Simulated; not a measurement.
## Strength of the O–C bond: C2H3F3O → CH2FO + CHF2

Species: C2H3F3O `FCOC(F)F`, singlet; CH2FO `[O]CF`, doublet; CHF2 (difluoromethyl radical) `F[CH]F`, doublet. 

Shapes, held fixed at every level: PBE0-D4/def2-TZVP. Flexible molecules stand in one conformer, not always the lowest. Programs: an electronic-structure code. The zero-point and thermal change to 298 K, harmonic and unscaled (PBE0-D4/def2-TZVP), is -21.7 kJ/mol.

```tsv
level	kind	ΔH(298 K) (kJ/mol)	less CCSD(T)/CBS estimate
r2SCAN-D4/def2-TZVPP	meta-GGA	+358.1	-49.4
B3LYP-D4/def2-TZVPP	global hybrid	+361.8	-45.7
BHLYP-D4/def2-TZVPP	global hybrid	+362.4	-45.1
PBE0-D4/def2-TZVPP	global hybrid	+373.8	-33.7
CCSD(T)/def2-SVP	coupled cluster or CI	+396.3	-11.2
CCSD(T)/def2-TZVPP	coupled cluster or CI	+397.6	-9.9
CCSD(T)/CBS estimate	coupled cluster or CI	+407.5	0.0
```

The highest level, CCSD(T)/CBS estimate, gives ΔH(298 K) = +407.5 kJ/mol; the levels span +358.1 to +407.5. The column of differences is taken from that level and isn't an error. No measured value is set beside it here. Open shells run unrestricted unless RO is named. The CBS estimate extrapolates MP2 from def2-TZVPP and def2-QZVPP and adds CCSD(T) − MP2 in the triple-zeta set, cores frozen.

Timing: 21 of the runs behind this (inputs of 4 to 9 atoms) took 1.4 s to 2.4 min of wall time each (median 2.7 s), on 2 to 4 threads of AMD EPYC 7R13 or Arm Neoverse V2 (where recorded), plus one NVIDIA H100 GPU for one of the runs. Some hosts and some GPUs were shared, so the times are rough. The program was a development build.
